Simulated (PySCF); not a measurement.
# One shape, several levels: CH5P (SMILES C=[PH3])

Wanted: a comparison of 6 runs (BCCD(T)/STO-3G, CCSDT(Q)/STO-3G, CCSDT/STO-3G, QCISD(T)/STO-3G, CISD/STO-3G, CCSD(T)/STO-3G) of CH5P. The job is set up through a Python script.

The results are computed with PySCF 2.14.0.

4 further runs of the same task are left out: 4 set aside as unsound or not needed.

**1. The structure to begin with**

CH5P has 7 atoms, charge 0, and is taken as a singlet. SMILES: `C=[PH3]`. The C1–H3 distance was set to 1.632 Å, away from the relaxed value. At this shape a bond of the SMILES string is far longer than usual.

Bond lengths: C1–P2 1.692 Å, C1–H4 1.088 Å, P2–H5 1.426 Å, P2–H6 1.380 Å, P2–H7 1.380 Å. Angles: C1–P2–H5 137.6°, C1–P2–H6 109.7°, C1–P2–H7 109.8°, P2–C1–H4 110.8°, H5–P2–H6 96.2°, H5–P2–H7 96.2°, H6–P2–H7 102.0°. A long bond or contact: C1–H3 1.632 Å.

**2. A single-point energy at BCCD(T)/STO-3G (run 1)**

File calc.py:

```python
from pyscf import gto, cc
from pyscf.cc.bccd import bccd_kernel_

mol = gto.M(
    atom='''
C   -0.633451  -0.690515   0.555046
P   -0.202671   0.889695   0.129406
H    0.421910  -1.770040  -0.065370
H   -1.653761  -0.909185   0.246636
H   -0.054401   1.656055  -1.064444
H   -1.023201   1.787455   0.782016
H    1.034949   1.195495   0.657506
''',
    spin=0,
    verbose=4,
    basis='sto-3g',
    max_memory=1860,
)

mf = mol.RHF()
mf.conv_tol = 1e-10
mf.kernel()
if not mf.converged:
    mf = mf.newton().run(mf.mo_coeff, mf.mo_occ)

mycc = cc.CCSD(mf, frozen=6).run()
mycc = bccd_kernel_(mycc, diis=True)
e_t = mycc.ccsd_t()
e_tot = mycc.e_tot + e_t
print('Final energy', e_tot)
```

Command:

```sh
$ OMP_NUM_THREADS=1 python calc.py
```

Standard output:

```text
PySCF version 2.14.0

[... 61 lines left out ...]
converged SCF energy = -376.920791963048
[... 12 lines left out ...]
Init t2, MP2 energy = -377.035867046796  E_corr(MP2) -0.115075083748166
[... 12 lines left out ...]
CCSD converged
[... 24 lines left out ...]
CCSD converged
[... 23 lines left out ...]
CCSD converged
[... 22 lines left out ...]
CCSD converged
[... 3 lines left out ...]
******** <class 'pyscf.cc.ccsd.CCSD'> ********
CC2 = 0
CCSD nocc = 7, nmo = 13
frozen orbitals 6
max_cycle = 50
direct = 0
conv_tol = 1e-07
conv_tol_normt = 1e-05
diis_space = 6
diis_start_cycle = 0
diis_start_energy_diff = 1e+09
Init E_corr(CCSD) = -0.167060419795769
cycle = 1  E_corr(CCSD) = -0.167060033809558  dE = 3.85986212e-07  norm(t1,t2) = 5.26431e-05
cycle = 2  E_corr(CCSD) = -0.167060714761035  dE = -6.80951478e-07  norm(t1,t2) = 8.02165e-06
cycle = 3  E_corr(CCSD) = -0.167060383408414  dE = 3.31352622e-07  norm(t1,t2) = 2.95488e-06
cycle = 4  E_corr(CCSD) = -0.1670603784498  dE = 4.95861388e-09  norm(t1,t2) = 1.08736e-06
CCSD converged
E(CCSD) = -377.0836464250029  E_corr = -0.1670603784497998
BCC iter:    3  E:    -377.083646425003  dE:   -3.514e-08  |t1|:    7.387e-06
CCSD(T) correction = -0.00321703313337689
Final energy -377.08686345813624
```

Run time: 0.89 s. Hardware: 1 thread of Arm Neoverse V2, shared host; peak memory 0.12 GiB.

**3. The energy at CCSDT(Q)/STO-3G (run 2)**

File input.py:

```python
from pyscf import gto, scf, cc

mol = gto.M(
    atom=[
    ('C', (-0.633451, -0.690515, 0.555046)),
    ('P', (-0.202671, 0.889695, 0.129406)),
    ('H', (0.421910, -1.770040, -0.065370)),
    ('H', (-1.653761, -0.909185, 0.246636)),
    ('H', (-0.054401, 1.656055, -1.064444)),
    ('H', (-1.023201, 1.787455, 0.782016)),
    ('H', (1.034949, 1.195495, 0.657506)),
],
    spin=0,
    max_memory=1860,
    charge=0,
    basis='sto-3g',
    verbose=4,
)

calc0 = scf.RHF(mol)
calc0.conv_tol = 1e-10
calc0.kernel()
if not calc0.converged:
    calc0 = calc0.newton().run(calc0.mo_coeff, calc0.mo_occ)

mycc = cc.CCSDT(calc0, frozen=6)
mycc.kernel()
e_bracket, e_q = mycc.ccsdt_q()
e_final = mycc.e_tot + e_q
print('E = %.10f Eh' % e_final)
```

Command:

```sh
$ OMP_NUM_THREADS=1 python input.py
```

Standard output:

```text
PySCF version 2.14.0

[... 61 lines left out ...]
converged SCF energy = -376.920791963048
[... 16 lines left out ...]
WARN: A large `blksize` is being used, which may cause large memory consumption
[... 12 lines left out ...]
Init t2, MP2 energy = -377.035867046797  E_corr(MP2) -0.115075083748
[... 16 lines left out ...]
RCCSDT converged
[... 5 lines left out ...]
E = -377.0879234171 Eh
```

Run time: 1.4 s. Hardware: 1 thread of Arm Neoverse V2, shared host; peak memory 0.11 GiB.

Runs 3 to 5 aren't shown in full; the table further down has their settings and results.

**4. The energy at CCSD(T)/STO-3G (run 6)**

File run.py:

```python
from pyscf import gto, scf, cc

mol = gto.M(
    atom='''
C       -0.633451      -0.690515       0.555046
P       -0.202671       0.889695       0.129406
H        0.421910      -1.770040      -0.065370
H       -1.653761      -0.909185       0.246636
H       -0.054401       1.656055      -1.064444
H       -1.023201       1.787455       0.782016
H        1.034949       1.195495       0.657506
''',
    basis='sto-3g',
    charge=0,
    max_memory=1860,
    verbose=4,
)

mf = scf.RHF(mol)
mf.conv_tol = 1e-10
mf.kernel()
if not mf.converged:
    mf = mf.newton().run(mf.mo_coeff, mf.mo_occ)

mycc = cc.CCSD(mf, frozen=6)
mycc.kernel()
e_t = mycc.ccsd_t()
e_tot = mycc.e_tot + e_t
print('E = %.10f Eh' % e_tot)
```

Command:

```sh
$ OMP_NUM_THREADS=1 python run.py
```

Standard output:

```text
PySCF version 2.14.0

[... 61 lines left out ...]
converged SCF energy = -376.920791963048
[... 12 lines left out ...]
Init t2, MP2 energy = -377.035867046796  E_corr(MP2) -0.115075083748166
[... 12 lines left out ...]
CCSD converged
[... 2 lines left out ...]
E = -377.0869688995 Eh
```

Wall time 0.56 s (1 thread of Arm Neoverse V2, shared host); peak memory 0.1 GiB.

**5. All runs side by side**

| run | level | energy (Eh) | correlation energy (mEh) | wall time |
| --- | --- | --- | --- | --- |
| 1 | BCCD(T)/STO-3G | -377.086863 | -166.1 | 0.89 s |
| 2 | CCSDT(Q)/STO-3G | -377.087923 | -167.1 | 1.4 s |
| 3 | CCSDT/STO-3G | -377.087686 | -166.9 | 0.9 s |
| 4 | QCISD(T)/STO-3G | -377.087063 | -166.3 | 0.6 s |
| 5 | CISD/STO-3G | -377.070117 | -149.3 | 0.52 s |
| 6 | CCSD(T)/STO-3G | -377.086969 | -166.2 | 0.56 s |

**6. Results**

```
                                          quantity          value
                               run 6: total energy  -377.08697 Eh
       run 6: dipole moment (Hartree–Fock density)         4.29 D
        run 6: HOMO energy (Hartree–Fock orbitals)       -4.70 eV
        run 6: LUMO energy (Hartree–Fock orbitals)        9.96 eV
      run 6: HOMO–LUMO gap (Hartree–Fock orbitals)       14.66 eV
run 6: correlation energy (6 core orbitals frozen)     -166.2 mEh
                             run 6: (T) correction      -3.01 mEh
                              run 6: T1 diagnostic          0.019
```

**Reading.** In runs 1, 2, 3, 4, 5, 6 the basis is minimal, so the values are rough. All runs together took 4.8 s, the longest 1.4 s.
